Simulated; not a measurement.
Solid ammonia was calculated with PBE0-D4 (PAW).

Numerical settings: plane-wave cutoff 500 eV, 4×4×4 k mesh, gaussian smearing 0.02 eV, scalar-relativistic PAW data made under PBE.

Computed at the level's own relaxed cell.

### Question
What does this level give for the volume per atom and equilibrium lattice constant a?

### Answer

* **volume per atom**: 7.82 Å³/atom
* **equilibrium lattice constant a**: 5.002 Å
